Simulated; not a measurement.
# 1T (CdI2-type) HfTe2

All values below come from PBE-D3(BJ) (PAW).

Run with plane-wave cutoff 520 eV, scalar-relativistic PAW data made under PBE.

Cell: relaxed at this level.

For 1T (CdI2-type) HfTe2, the equilibrium volume per atom is 28.71 Å³/atom. The lattice parameter a is 3.889 Å and the c axis length is 6.574 Å.

Note: the relaxation could not lower the start's symmetry, so the cell can be a saddle point above a distorted one; the bulk modulus comes from volumes at which shape and atoms were relaxed.

Spin–orbit coupling is not included.

The computed numbers hold no vibrational or temperature effects.
